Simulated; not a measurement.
1,3-hydrogen shift

Start structure (C₄H₇N, singlet), relaxed at PBE0-D4/def2-TZVP:

```
12
angstrom
H 0.1376 -2.2604 -0.8449
C 0.4876 -1.3634 -0.3383
C -0.5891 -0.3244 -0.3770
C -0.3358 0.9815 0.2516
C 0.7902 1.3342 0.8633
N -1.6896 -0.6065 -0.9534
H 1.3953 -1.0031 -0.8301
H 0.7525 -1.6122 0.6929
H -1.1585 1.6913 0.1914
H 0.9062 2.3169 1.3047
H 1.6336 0.6582 0.9454
H -2.3300 0.1878 -0.9057
```

The step: C₄H₇N (C=CC(C)=N) → C₄H₇N (C=CC(=C)N); bonds formed: H1–N6; bonds broken: H1–C2. Basis: def2-TZVPP and def2-QZVPP; cores frozen in the correlated methods. Extrapolation: Hartree–Fock as exp(−7.88 √X), correlation as X^−2.97. Energies below are by CCSD(T) at an estimated basis limit (MP2 extrapolated from triple and quadruple zeta, plus CCSD(T) − MP2 in triple zeta).

Q: What are the electronic barrier and the energy of the step, from the start structure to the end structure? (Judge from chemistry; the value comes from the calculation.)

A: Computed: Barrier 66.76 kcal/mol; step energy 5.24 kcal/mol (uphill); reverse barrier, their difference, 61.52 kcal/mol. Barrier and step energy count from the start structure, the reverse barrier from the end structure.

The saddle point: One imaginary mode of 1983i cm⁻¹.
```tsv
pair	start (Å)	saddle (Å)	end (Å)
H1–N6	2.47	1.28	1.01
H1–C2	1.09	1.52	2.57
```

Zero-point energy (harmonic, PBE0-D4): ZPE is 64.37 kcal/mol at the start and 60.51 kcal/mol at the saddle, so the barrier goes from 66.76 to 62.89 kcal/mol.

First-order rate constant out of the start structure at 298 K by transition-state theory, with harmonic vibrational free energies alone and no tunnelling: ΔA‡ = 63.14 kcal/mol, so k = (kB T/h) exp(−ΔA‡/kB T) ≈ 10^-33 s⁻¹ (an order of magnitude at best: rotation, the number of equivalent paths and anharmonicity are left out).

No T1 diagnostic of these runs exceeds 0.017. The restricted Hartree–Fock reference is unstable towards an unrestricted one at one or more of these structures.

For scale, one of the runs: CCSD(T)/def2-TZVPP, 253 basis functions (an equivalent command: `dft run in.yaml --threads 4`). Hardware: 4 CPU threads, shared host. Wall time 2.6 min; peak host memory 5.9 GiB.
